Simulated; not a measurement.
Consider the substitution at a C–O bond: `CC(O)(O)C=O` + H–F → `CC(O)(F)C=O` + H₂O.

Gas-phase electronic energies from the program, PBE0-D4/def2-TZVP geometries. CBS: MP2 limit from def2 TZ/QZ plus the TZ coupled-cluster correction, frozen cores. This one scheme is used for every species. Functionals use def2-TZVPP. B3LYP here is the variant with VWN-RPA as its local correlation; programs differ in this. One conformer a species, not always the lowest.

| level | ΔE (kJ/mol) | difference from CCSD(T)/CBS |
| --- | --- | --- |
| PBE-D4 | -4.6 | -4.2 |
| B3LYP-D4 | -6.7 | -6.3 |
| ωB97M-V | -6.2 | -5.8 |
| B2PLYP | -6.1 | -5.7 |
| PBE | -7.0 | -6.6 |
| r2SCAN | -8.2 | -7.8 |
| B3LYP | -10.6 | -10.2 |
| HF/def2-TZVPP | -11.6 | -11.2 |
| SCS-MP2/def2-TZVPP | -0.6 | -0.2 |
| CCSD/def2-TZVPP | -1.9 | -1.5 |
| CCSD(T)/CBS | -0.4 | 0 |

Largest T1 diagnostic among the species: 0.014.

The D4 term adds +3.9 kJ/mol with B3LYP and +2.1 kJ/mol with PBE0; it sums over pairs of atoms, weighted by their polarisabilities, and B3LYP, whose exchange is more repulsive, gets the larger term. In def2-TZVPP, CCSD(T) changes the Hartree–Fock value by +11.2 kJ/mol (the triples alone add +1.4 kJ/mol) and MP2 changes it by +15.3 kJ/mol.

CCSD(T)/CBS has its own doubt, a few kJ/mol and more with outer-core shells, so smaller differences from it don't rank the levels.

Wall times of runs on species here (2 to 12 atoms): B97M-V/def2-TZVPP single point (3 runs), 0.45 to 10 s each; PBE-D4/def2-TZVPP single point (4 runs), 0.2 to 2.8 s each; wB97M-V/def2-TZVPP single point (4 runs), 0.55 to 12 s each; CCSD(T)/def2-TZVPP single point (4 runs), 0.25 s to 5.5 min each. They ran on 2 to 4 threads of Arm Neoverse V1 or Arm Neoverse V2 (where recorded). Some hosts were shared, and the program was a development build.
